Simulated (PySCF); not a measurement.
# AlO (oxoaluminum): UCCSD(T)/STO-3G

What is the vertical doublet–quartet gap of AlO (oxoaluminum) at UCCSD(T)/STO-3G? The job is set up through a Python script.

The results are computed with PySCF 2.14.0.

17 further runs of the same task are left out: 7 that didn't finish, 10 set aside as unsound or not needed.

**1. The system as given**

AlO: 2 atoms, total charge 0, spin state doublet. SMILES: `[O]=[Al]`. The coordinates come from a PBE0-D4/def2-TZVP relaxation.

Bond lengths: O1–Al2 1.620 Å.

**2. The energy at UCCSD(T)/STO-3G**

The input, calc.py:

```python
# oxoaluminum
from pyscf import gto, scf, cc

mol = gto.Mole()
mol.atom = '''
O      0.000000     0.000000    -0.024920
Al     0.000000     0.000000     1.594970
'''
mol.basis = 'sto-3g'
mol.spin = 1
mol.max_memory = 1860
mol.verbose = 3
mol.charge = 0
mol.build()

myscf = scf.UHF(mol)
myscf.conv_tol = 1e-10
myscf.kernel()
if not myscf.converged:
    myscf = myscf.newton().run(myscf.mo_coeff, myscf.mo_occ)

mycc = cc.CCSD(myscf, frozen=6)
mycc.kernel()
e_t = mycc.ccsd_t()
energy = mycc.e_tot + e_t
print(f'total energy: {energy:.8f} hartree')
```

Launch:

```
OMP_NUM_THREADS=1 python calc.py
```

What it wrote:

```text
converged SCF energy = -312.772545391287  <S^2> = 0.77299315  2S+1 = 2.0228625
E(UCCSD) = -312.858411715575  E_corr = -0.08586632428756212
UCCSD(T) correction = -0.00901079030130488
total energy: -312.86742251 hartree
```

It took 0.62 s on 1 thread of Arm Neoverse V2, shared host; peak memory 0.1 GiB.

**3. The quartet, same level**

The input, run.py:

```python
from pyscf import gto, scf, cc

mol = gto.Mole()
mol.atom = 'O 0.000000 -0.000000 -0.024920; Al -0.000000 0.000000 1.594970'
mol.max_memory = 1860
mol.charge = 0
mol.spin = 3
mol.verbose = 3
mol.basis = 'sto-3g'
mol.build()

mf = scf.UHF(mol)
mf.conv_tol = 1e-10
mf.kernel()
if not mf.converged:
    mf = mf.newton().run(mf.mo_coeff, mf.mo_occ)

mycc = cc.CCSD(mf, frozen=6)
mycc.kernel()
e_t = mycc.ccsd_t()
etot = mycc.e_tot + e_t
print(f'total energy: {etot:.8f} hartree')
```

Launch:

```
OMP_NUM_THREADS=1 python run.py
```

What it wrote:

```text
WARN: HOMO 0.242350095860705 >= LUMO -0.449768034611519

converged SCF energy = -312.655914882161  <S^2> = 3.7558749  2S+1 = 4.0029364
E(UCCSD) = -312.6911818815864  E_corr = -0.03526699942535773
UCCSD(T) correction = -0.00466083650709122
total energy: -312.69584272 hartree
```

It took 0.58 s on 1 thread of Arm Neoverse V2, shared host; peak memory 0.1 GiB.

**4. Results**

Level: UCCSD(T)/STO-3G, 6 core orbitals frozen.

```
                                                           quantity          value
                                              doublet: total energy  -312.86742 Eh
                      doublet: dipole moment (Hartree–Fock density)         2.06 D
doublet: HOMO energy (Hartree–Fock orbitals) (highest over α and β)       -5.52 eV
 doublet: LUMO energy (Hartree–Fock orbitals) (lowest over α and β)        8.49 eV
               doublet: correlation energy (6 core orbitals frozen)      -94.9 mEh
                                            doublet: (T) correction      -9.01 mEh
                         doublet: ⟨S²⟩ of the reference determinant          0.773
                                             doublet: T1 diagnostic          0.086
                                              quartet: total energy  -312.69584 Eh
                      quartet: dipole moment (Hartree–Fock density)         2.51 D
quartet: HOMO energy (Hartree–Fock orbitals) (highest over α and β)       -0.38 eV
 quartet: LUMO energy (Hartree–Fock orbitals) (lowest over α and β)        7.06 eV
               quartet: correlation energy (6 core orbitals frozen)      -39.9 mEh
                                            quartet: (T) correction      -4.66 mEh
                         quartet: ⟨S²⟩ of the reference determinant          3.756
                                             quartet: T1 diagnostic          0.024
                   vertical energy of the quartet above the doublet       4.669 eV
```

At this shape the quartet lies 4.67 eV (450 kJ/mol) above the doublet. In a minimal basis such a difference can be off by several eV, whatever the method. The T1 diagnostic (doublet) of 0.086 is above the customary mark for such species, so a single reference may not serve. The triples (doublet) make up 9.5 % of the correlation energy. The triples (quartet) make up 11.7 % of the correlation energy.
